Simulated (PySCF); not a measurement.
Donors bound to Ga(H)3. Gas-phase values, no solvent. One relaxed conformer stands for each flexible species; it need not be the lowest. Strings in code marks are SMILES.

All values below come from ωB97X-D3(BJ)/def2-TZVP // PBE0-D3(BJ)/def2-SVP run with PySCF 2.14.0. All candidates: neutral, multiplicity 1. Delta-SCF ions had no search for a lower state. Excitations are Tamm–Dancoff values on a coarser integration grid. The basis has no diffuse functions, so Rydberg states are missing or too high.

The HOMO is -12.97 eV, the vertical ionisation energy (Delta-SCF) is 13.66 eV and the S1 excitation (TDA) is 7.77 eV.

Question: Name which member has these values.
A. [Ga(H)3(pyridine)]
B. `c1ccncc1`
C. [Ga(H)3(CH3OH)]
D. `C#N`

Answer: D, `C#N`. The others give `c1ccncc1`: -9.84 eV, 9.71 eV, 5.26 eV; [Ga(H)3(pyridine)]: -9.66 eV, 9.67 eV, 5.68 eV; [Ga(H)3(CH3OH)]: -10.11 eV, 10.29 eV, 6.61 eV
